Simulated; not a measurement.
Input for the program: SC-NEVPT2 on CASSCF(11,8)/cc-pVTZ on CF, 2S+1 = 2, a point of a bond scan (R = 1.275 Å).

Input:
```yaml
crystal:
  periodic: [false, false, false]
  atoms:
    - {symbol: C, position_ang: [-0.00000000, -0.00000000, -0.76527781]}
    - {symbol: F, position_ang: [0.00000000, 0.00000000, 0.51018521]}
basis:
  gaussian:
    orbitals: cc-pVTZ
    pivot_positions_ang: [[-0.00000000, -0.00000000, -0.76527781], [0.00000000, 0.00000000, 0.51018521]]
magnetization: {spin_polarized: false, initial_magnetization: 1}
correlation: {method: sc_nevpt2, electrons: outside_noble_gas, active_space: {window: {electrons: 11, orbitals: 8}}}
output: {orbitals: {seedname: ./end}}
```

The head of its log:

```
WARN dft: RAYON_NUM_THREADS=1 ignored (pool sized by the plan → 1); use --threads N
Functional definition: HF
integrals: 0.01 GiB planned
432 factors; integrals over basis functions are off by at most 4.1e-4 eV
mean field: 0.09 GiB planned
mean field evaluation 1: about -3733.0910 eV, gradient 1.8e1 eV
mean field evaluation 2: about -3733.0914 eV, gradient 1.8e1 eV
mean field evaluation 4: about -3733.9075 eV, gradient 2.7e0 eV
mean field evaluation 8: about -3733.9319 eV, gradient 4.4e-2 eV
mean field evaluation 16: about -3733.9319 eV, gradient 1.2e-2 eV
mean field -3733.93191361 eV, -137.2194668752 hartree, gradient 2.2e-6 eV, S^2 0.750000; 2 other end points of the search recorded, 0 dependent functions left out
reference -3733.93191361 eV, -137.2194668752 hartree; 8, 7 occupied and 52, 53 virtual orbitals, 432 factors
```

Predict the final total energy.

-137.5525 hartree.
